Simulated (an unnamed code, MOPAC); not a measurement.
Dimer: CH4O (SMILES CO) (first 6 atoms) with CH4O (SMILES CO); geometry from B3LYP-D3(BJ)/def2-TZVP.
(charge 0, multiplicity 1):
```xyz
12

C      0.6797     0.1544    -0.0606
O     -0.5137     0.2117     0.7240
H      1.0178    -0.8747    -0.2069
H      1.4433     0.6947     0.4946
H      0.5400     0.6363    -1.0319
H     -1.2129    -0.2705     0.2708
C      0.4891     0.1779     4.1591
O      0.3879    -0.8580     3.2013
H      1.0877     1.0234     3.7975
H      0.9830    -0.2352     5.0391
H     -0.4929     0.5586     4.4653
H     -0.0373    -0.5000     2.4055
```

Monomers are frozen at their geometry in the pair; levels with a basis set take the counterpoise correction.

Frozen-core correlation. CBS: X⁻³ extrapolation of the correlation energy, Hartree–Fock from the larger set. The state that PM7 reach isn't checked; PM7 holds dispersion and hydrogen-bond terms.

Run with the unnamed code (Gaussian orbitals); MOPAC for PM7 (differences of heats of formation). Values without a source in brackets are computed.

Give the interaction energy at the level PM7.

-4.8 kcal/mol

What interaction energy does MP2/CBS(aug-cc-pVDZ, aug-cc-pVTZ) + ΔCCSD(T)/aug-cc-pVDZ give?

-5.7 kcal/mol

What interaction energy does MP2/aug-cc-pVDZ give?

-5.2 kcal/mol

The unnamed code is a first-principles code.
